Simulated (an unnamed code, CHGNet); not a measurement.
For C (R-3m, No. 166; start mp-2516584; flat graphite-like layers, six to the hexagonal cell, in another stacking than graphite's usual one: every second pair of neighbouring layers is eclipsed, AA), the machine-learned potential CHGNet 0.3.0 (trained on PBE and PBE+U data) gives:

equilibrium lattice constant a: 2.467 Å
c axis length: 27.612 Å

Task: What does PBE-D3(BJ) (PAW; the unnamed code) give for the same quantities?

Result: 
- lattice constant a: 2.465 Å (hardly moves)
- lattice parameter c: 20.791 Å (shrinks by 25 %)

Changes are worked out from the printed values.

Unless a cell is named, each level is at its own relaxed cell (CHGNet 0.3.0 12.13, PBE-D3(BJ) 9.12 Å³/atom).

Caveats: the relaxation could not lower the start's symmetry, so the cell can be a saddle point above a distorted one (CHGNet 0.3.0, PBE-D3(BJ)). The unnamed code's density-functional and Hartree–Fock values are scalar-relativistic unless marked +SOC, with PAW data made under PBE.

A start named mp-… is a Materials Project structure, which can be a computed phase never made.
